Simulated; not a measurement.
Born–Oppenheimer molecular dynamics of C$_{4}$H$_{5}$ClO (11 atoms, charge 0, multiplicity 1). It starts from a relaxed structure.

These are results of an electronic-structure code, UKS PBE/STO-3G, not measurements.

```
ensemble        : NVT, Nosé–Hoover chain
time step       : 2 fs
steps asked     : 73
set temperature : 400 K
thermostat      : time constant 100 fs, chain length 5
seed            : 761602
```

Frames 4 fs apart, positions in Å, forces in eV/Å.

Velocities at 60.0 fs (Å/ps):

```
C 0.05 -2.24 -0.95
C -0.34 -2.67 -1.40
C -0.18 -3.31 0.68
C -2.60 1.30 1.63
O 4.41 1.05 2.17
Cl -1.59 1.53 -0.86
H -13.22 16.51 5.06
H 20.65 3.40 1.80
H 18.35 -2.11 -5.48
H -15.34 -3.44 -19.32
H 12.19 -2.32 14.22
```

```xyz
11
Properties=species:S:1:pos:R:3:forces:R:3 time_fs=60.0 energy_less_start_eV=0.416 T=149
C -0.452 -1.313 -0.733 -2.54 -1.09 -1.51
C -0.169 -0.147 -0.143 1.67 1.95 1.38
C 1.064 -0.049 0.829 0.57 -1.10 -0.17
C -0.926 1.142 -0.496 -1.05 -0.92 -0.76
O -1.865 1.170 -1.338 0.69 0.57 0.72
Cl -0.345 2.695 0.456 -0.18 -0.21 -0.25
H 0.201 -2.160 -0.481 -0.18 -0.48 -0.18
H -1.409 -1.477 -1.394 2.10 0.30 1.09
H 1.007 0.897 1.450 0.12 -0.96 -0.52
H 2.029 -0.056 0.188 -1.26 0.20 1.05
H 1.077 -1.011 1.484 0.06 1.74 -0.86
11
Properties=species:S:1:pos:R:3:forces:R:3 time_fs=64.0 energy_less_start_eV=0.406 T=180
C -0.463 -1.322 -0.741 2.89 0.70 2.74
C -0.161 -0.146 -0.139 0.71 0.70 1.05
C 1.065 -0.070 0.829 -1.52 0.60 -1.35
C -0.940 1.141 -0.492 1.02 -0.95 0.72
O -1.846 1.177 -1.327 -1.08 0.55 -0.81
Cl -0.352 2.701 0.452 -0.15 -0.26 -0.18
H 0.170 -2.177 -0.461 -0.16 -0.34 -0.20
H -1.259 -1.456 -1.368 -3.00 -0.50 -2.59
H 1.083 0.845 1.405 -0.24 0.84 0.46
H 1.910 -0.059 0.173 1.59 -0.04 -0.65
H 1.127 -0.912 1.483 -0.05 -1.29 0.82
11
Properties=species:S:1:pos:R:3:forces:R:3 time_fs=68.0 energy_less_start_eV=0.390 T=183
C -0.458 -1.327 -0.732 -1.70 -0.40 -1.49
C -0.143 -0.136 -0.123 -0.58 -0.76 0.00
C 1.054 -0.084 0.815 1.87 0.53 0.41
C -0.943 1.128 -0.480 1.37 -0.50 0.76
O -1.836 1.189 -1.323 -1.25 0.31 -0.93
Cl -0.360 2.706 0.447 -0.11 -0.29 -0.08
H 0.125 -2.256 -0.467 -0.44 0.68 -0.26
H -1.328 -1.470 -1.546 2.07 0.55 2.06
H 1.125 0.871 1.399 -0.42 -0.40 -0.38
H 1.952 -0.068 0.117 -0.41 -0.22 0.89
H 1.168 -0.935 1.556 -0.39 0.50 -0.97
11
Properties=species:S:1:pos:R:3:forces:R:3 time_fs=72.0 energy_less_start_eV=0.306 T=234
C -0.469 -1.332 -0.735 1.79 2.11 2.33
C -0.132 -0.136 -0.106 -0.98 -2.04 -1.02
C 1.061 -0.091 0.803 1.46 0.26 0.80
C -0.930 1.109 -0.460 -0.43 0.35 -1.03
O -1.837 1.204 -1.327 0.45 -0.16 0.68
Cl -0.368 2.709 0.442 0.00 -0.38 0.04
H 0.032 -2.265 -0.504 0.66 -0.51 0.34
H -1.173 -1.414 -1.495 -2.37 0.11 -2.02
H 1.106 0.863 1.354 -0.18 0.09 0.15
H 1.972 -0.108 0.160 -0.04 -0.08 0.17
H 1.156 -0.935 1.530 -0.37 0.24 -0.44
11
Properties=species:S:1:pos:R:3:forces:R:3 time_fs=76.0 energy_less_start_eV=0.292 T=248
C -0.468 -1.317 -0.721 -1.46 -0.88 -2.09
C -0.132 -0.158 -0.100 0.15 -0.07 -0.32
C 1.085 -0.090 0.798 -0.36 0.47 0.27
C -0.921 1.093 -0.452 -1.13 0.77 -1.71
O -1.834 1.218 -1.326 1.07 -0.49 1.24
Cl -0.376 2.711 0.437 0.11 -0.49 0.13
H 0.011 -2.312 -0.504 -0.07 0.83 -0.08
H -1.232 -1.327 -1.603 1.01 0.02 1.83
H 1.061 0.867 1.330 0.21 0.21 0.43
H 2.007 -0.160 0.218 0.51 0.16 -0.52
H 1.090 -0.938 1.474 -0.04 -0.53 0.83
11
Properties=species:S:1:pos:R:3:forces:R:3 time_fs=80.0 energy_less_start_eV=0.327 T=223
C -0.479 -1.309 -0.725 -0.97 -0.43 -1.19
C -0.131 -0.183 -0.099 0.92 1.76 0.23
C 1.107 -0.086 0.799 0.11 -1.20 1.37
C -0.925 1.087 -0.463 0.35 0.56 -0.21
O -1.822 1.228 -1.313 -0.29 -0.48 -0.14
Cl -0.384 2.711 0.432 0.18 -0.52 0.17
H -0.005 -2.266 -0.509 0.32 -0.47 -0.06
H -1.227 -1.243 -1.538 -0.22 -0.41 0.31
H 1.046 0.890 1.360 0.41 -0.75 -0.26
H 2.092 -0.188 0.216 -1.32 0.32 0.61
H 1.023 -0.996 1.518 0.51 1.62 -0.82
11
Properties=species:S:1:pos:R:3:forces:R:3 time_fs=84.0 energy_less_start_eV=0.353 T=226
C -0.496 -1.308 -0.738 -0.45 0.05 -0.29
C -0.119 -0.187 -0.096 0.57 1.49 -0.21
C 1.126 -0.092 0.814 -2.41 1.11 -0.75
C -0.924 1.087 -0.478 1.91 0.27 1.51
O -1.813 1.234 -1.302 -1.72 -0.39 -1.58
Cl -0.391 2.708 0.428 0.26 -0.46 0.21
H 0.013 -2.262 -0.530 -0.10 -0.21 -0.31
H -1.317 -1.207 -1.479 0.09 -0.60 0.22
H 1.088 0.835 1.369 0.13 0.95 0.36
H 2.038 -0.174 0.272 1.49 -0.11 -1.02
H 1.023 -0.881 1.493 0.24 -2.10 1.85
11
Properties=species:S:1:pos:R:3:forces:R:3 time_fs=88.0 energy_less_start_eV=0.328 T=267
C -0.514 -1.308 -0.750 -1.20 0.39 -0.57
C -0.099 -0.173 -0.095 -0.37 0.02 -0.80
C 1.123 -0.092 0.826 0.97 -0.79 1.46
C -0.902 1.092 -0.476 0.21 0.45 0.27
O -1.819 1.235 -1.304 -0.25 -0.64 -0.32
Cl -0.397 2.704 0.425 0.37 -0.24 0.31
H 0.015 -2.284 -0.595 -0.42 0.42 -0.19
H -1.452 -1.248 -1.453 1.89 -0.30 1.31
H 1.152 0.874 1.408 -0.20 -0.50 -0.63
H 2.107 -0.169 0.235 -1.25 -0.07 0.72
H 1.074 -0.942 1.628 0.25 1.26 -1.56
11
Properties=species:S:1:pos:R:3:forces:R:3 time_fs=92.0 energy_less_start_eV=0.380 T=220
C -0.538 -1.302 -0.762 3.12 1.57 2.78
C -0.084 -0.159 -0.105 -0.77 -1.17 -0.75
C 1.128 -0.100 0.854 -0.21 1.12 -1.04
C -0.876 1.103 -0.470 -1.75 0.45 -1.20
O -1.827 1.230 -1.310 1.41 -0.76 1.07
Cl -0.402 2.698 0.423 0.49 0.01 0.43
H -0.032 -2.260 -0.685 0.47 -0.54 0.35
H -1.419 -1.332 -1.305 -2.71 0.38 -1.96
H 1.188 0.870 1.373 -0.35 0.23 0.01
H 2.046 -0.176 0.270 0.64 -0.15 -0.46
H 1.157 -0.878 1.594 -0.35 -1.14 0.77
11
Properties=species:S:1:pos:R:3:forces:R:3 time_fs=96.0 energy_less_start_eV=0.482 T=159
C -0.539 -1.280 -0.750 -2.21 -1.26 -1.21
C -0.077 -0.157 -0.123 -0.23 -0.04 0.41
C 1.131 -0.098 0.871 0.43 -0.71 -1.17
C -0.871 1.119 -0.479 -1.37 -0.22 -0.80
O -1.822 1.218 -1.306 0.93 -0.47 0.61
Cl -0.404 2.692 0.424 0.54 0.25 0.51
H -0.030 -2.284 -0.730 -0.12 0.74 0.45
H -1.596 -1.355 -1.334 2.85 0.79 1.23
H 1.174 0.897 1.337 -0.18 0.14 0.33
H 2.055 -0.202 0.254 -0.02 0.11 0.14
H 1.192 -0.934 1.628 -0.62 0.68 -0.51
11
Properties=species:S:1:pos:R:3:forces:R:3 time_fs=100.0 energy_less_start_eV=0.465 T=200
C -0.561 -1.270 -0.748 3.91 0.00 2.35
C -0.074 -0.156 -0.137 0.06 0.40 0.74
C 1.138 -0.100 0.871 0.26 0.29 -1.25
C -0.882 1.132 -0.496 1.00 -0.89 1.16
O -1.810 1.202 -1.297 -1.28 -0.08 -1.28
Cl -0.405 2.687 0.426 0.49 0.39 0.49
H -0.033 -2.228 -0.707 0.09 -0.32 0.33
H -1.451 -1.268 -1.238 -3.65 0.26 -2.49
H 1.134 0.933 1.342 0.08 -1.07 -0.19
H 2.081 -0.216 0.246 -0.62 0.23 0.70
H 1.140 -0.940 1.629 -0.35 0.79 -0.56
11
Properties=species:S:1:pos:R:3:forces:R:3 time_fs=104.0 energy_less_start_eV=0.390 T=244
C -0.557 -1.260 -0.730 -1.99 0.12 -1.35
C -0.069 -0.149 -0.142 0.40 1.09 0.70
C 1.145 -0.097 0.854 -2.33 -0.01 -1.57
C -0.881 1.134 -0.500 1.38 -0.91 1.29
O -1.809 1.184 -1.299 -1.53 0.06 -1.42
Cl -0.403 2.684 0.430 0.40 0.36 0.41
H -0.022 -2.220 -0.634 -0.38 -0.25 -0.04
H -1.562 -1.142 -1.353 2.39 -0.61 1.14
H 1.103 0.856 1.339 0.16 1.36 0.71
H 2.061 -0.202 0.313 1.46 -0.20 -0.67
H 1.030 -0.875 1.586 0.04 -1.00 0.80
```

Of the whole run (146 fs, mean temperature of the second half 242 K): The conserved energy wandered by up to 10.8 meV per atom (net 7.6 meV per atom), which is poor conservation. The mean temperature of the second half is 39 % below the set value. A step of 2 fs is long for free X–H stretches (periods near 10 fs) and can bias their spread and the temperature. A run of 0.15 ps of so small a system gives no equilibrium averages. Limits of this set-up: minimal basis.

Run time: 5 min on 1 CPU thread of a shared host.
